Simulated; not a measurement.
Input for the program: R-wB97X-V/def2-TZVPPD on NH3 (SMILES N) with ghost functions, monomers drawn apart or pushed together. Files ending in .json are basis or fitting sets from the Basis Set Exchange.

Input:
```yaml
crystal:
  periodic: [false, false, false]
  atoms:
    - {symbol: N, position_ang: [-0.17515114, 0.38179013, 3.27701548]}
    - {symbol: H, position_ang: [-1.03114392, 0.89540949, 3.46838279]}
    - {symbol: H, position_ang: [-0.18609134, -0.48337768, 3.81041591]}
    - {symbol: H, position_ang: [0.61745101, 0.94230433, 3.57827278]}
basis:
  gaussian:
    orbitals: def2-TZVPPD.json
    ghost_atoms:
      - {symbol: F, position_ang: [-1.12754800, -0.83537892, 0.69297262]}
      - {symbol: B, position_ang: [-0.00733229, -0.08964472, 0.96186176]}
      - {symbol: F, position_ang: [0.00315175, 1.14889885, 0.37091927]}
      - {symbol: F, position_ang: [1.17295726, -0.78058983, 0.84861568]}
hamiltonian:
  xc: {name: wB97X-V}
scf: {lower_state_search: off}
```

The head of its log:

```
WARN dft: RAYON_NUM_THREADS=2 ignored (pool sized by the plan → 2); use --threads N
Functional definition: wB97X-V
these checks for a lower state are left out or cut short: stability, starts, cluster_reference, orbital_swaps, neighbouring_geometries, increment
integrals: 0.20 GiB planned
1073 factors; their error is unknown
integrals: 0.23 GiB planned
330 factors; integrals over basis functions are off by at most 3.9e-5 eV
mean field: 1.50 GiB planned
mean field evaluation 1: about -1535.8236 eV, gradient 4.3e1 eV
mean field evaluation 2: about -1536.3045 eV, gradient 3.9e1 eV
```

Task: What total energy does the run end on?

Result: -56.5639 hartree.
